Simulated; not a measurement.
## Zinc-blende CdTe: smallest direct gap on the k points sampled by level of theory

No measured gap is used here.

```tsv
level (code)	value (eV)	cell (Å³/atom)
LDA+SOC	0.24	34.01
RPBE	0.93	34.01
PBE-D4	0.73	34.56
PBEsol-D3(BJ)	0.76	32.90
r²SCAN-D4	1.21	34.80
B3LYP (VWN-RPA form)	?	34.01
Hartree–Fock	?	34.01
```

### Question
Some entries are withheld; supply them.

### Answer

- B3LYP (VWN-RPA form), value (eV): 1.80
- Hartree–Fock, value (eV): 7.35

Computed values are for a static lattice. Spin–orbit coupling is included only where a level's name says +SOC; with heavier elements it mostly lowers gaps and can invert bands.  Values are at the measured cell; PBE-D4 at the level's own relaxed cell; PBEsol-D3(BJ) at the level's own relaxed cell; r²SCAN-D4 at the level's own relaxed cell. Cutoffs and k meshes differ between the levels. The program's density-functional and Hartree–Fock values are scalar-relativistic unless marked +SOC, with PAW data made under PBE.
